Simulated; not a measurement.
in.yaml

```yaml
crystal:
  periodic: [false, false, false]
  atoms:
    - {symbol: Ti, position_ang: [0.000000, 0.000000, 1.471000]}
    - {symbol: O, position_ang: [0.000000, 0.000000, -0.255200]}
    - {symbol: H, position_ang: [0.000000, 0.000000, -1.215800]}
basis:
  gaussian: {orbitals: def2-mTZVP}
total_charge: 1
magnetization: {spin_polarized: true, initial_magnetization: 0}
hamiltonian: {xc: hf, pseudopotentials: {relativity: scalar}}
output: {forces: true, orbitals: {seedname: orbitals}}
```

```sh
$ dft run in.yaml --threads 1 --pin off --events-out ev --progress --plain --max-ram 2393MiB
```

Log:

```
587 factors; integrals over basis functions are off by at most 1.1e-3 eV
mean field evaluation 1: about -25215.6333 eV, gradient 6.4e1 eV
mean field evaluation 2: about -25215.6603 eV, gradient 6.4e1 eV
mean field evaluation 4: about -25231.8410 eV, gradient 1.1e1 eV
mean field evaluation 8: about -25233.8359 eV, gradient 7.0e-1 eV
mean field evaluation 16: about -25233.8890 eV, gradient 7.6e-2 eV
mean field evaluation 32: about -25235.2683 eV, gradient 1.9e-2 eV
mean field evaluation 64: about -25235.9543 eV, gradient 6.0e-1 eV
mean field evaluation 96: about -25226.4729 eV, gradient 2.9e1 eV
mean field evaluation 128: about -25233.8926 eV, gradient 7.3e0 eV
mean field evaluation 160: about -25227.7738 eV, gradient 2.6e1 eV
mean field evaluation 192: about -25236.0465 eV, gradient 1.8e-2 eV
mean field evaluation 224: about -25236.0467 eV, gradient 7.8e-4 eV
mean field evaluation 256: about -25236.0062 eV, gradient 8.8e-2 eV
mean field evaluation 288: about -25235.7504 eV, gradient 2.3e0 eV
mean field evaluation 320: about -25235.7989 eV, gradient 6.7e-1 eV
mean field evaluation 352: about -25236.0415 eV, gradient 1.2e-1 eV
mean field evaluation 384: about -25235.8158 eV, gradient 5.6e-1 eV
mean field evaluation 416: about -25235.7727 eV, gradient 3.4e-1 eV
mean field evaluation 448: about -25235.8937 eV, gradient 1.5e-1 eV
mean field evaluation 480: about -25231.2862 eV, gradient 2.5e1 eV
mean field evaluation 512: about -25233.8101 eV, gradient 1.2e0 eV
mean field evaluation 544: about -25235.8879 eV, gradient 1.2e-1 eV
mean field evaluation 576: about -25231.7790 eV, gradient 6.4e-1 eV
mean field evaluation 608: about -25231.9397 eV, gradient 6.7e-1 eV
mean field evaluation 640: about -25233.8849 eV, gradient 2.8e-1 eV
mean field evaluation 672: about -25217.0301 eV, gradient 4.2e1 eV
mean field evaluation 704: about -25225.2543 eV, gradient 3.2e1 eV
mean field evaluation 736: about -25215.3487 eV, gradient 4.3e1 eV
mean field evaluation 768: about -25235.7976 eV, gradient 5.8e-1 eV
mean field -25236.04672836 eV, -927.4076116604 hartree, gradient 2.1e-6 eV, S^2 1.000652; 11 other end points of the search recorded, 0 dependent functions left out
the calculation of the forces begins
reference -25236.04672836 eV, -927.4076116604 hartree; 15, 15 occupied and 45, 45 virtual orbitals, 587 factors
WARN: the results are in doubt because the forces break the atoms' symmetry
Total energy: -25236.04672836 eV, -927.4076116604 hartree
Relativity: scalar
Atom 0 at     0.000000     0.000000     1.471000 Å, force     0.005062     0.004258     2.385884 eV/Å
Atom 1 at     0.000000     0.000000    -0.255200 Å, force    -0.014159    -0.011911    -3.427132 eV/Å
Atom 2 at     0.000000     0.000000    -1.215800 Å, force     0.009097     0.007653     1.041248 eV/Å
Dipole moment:     0.006326     0.005322     1.062745 e Å
In doubt: the forces break the atoms' symmetry
```

Ran on 1 thread of Arm Neoverse V1, shared host: 13 s wall, 0.12 GiB peak host memory.
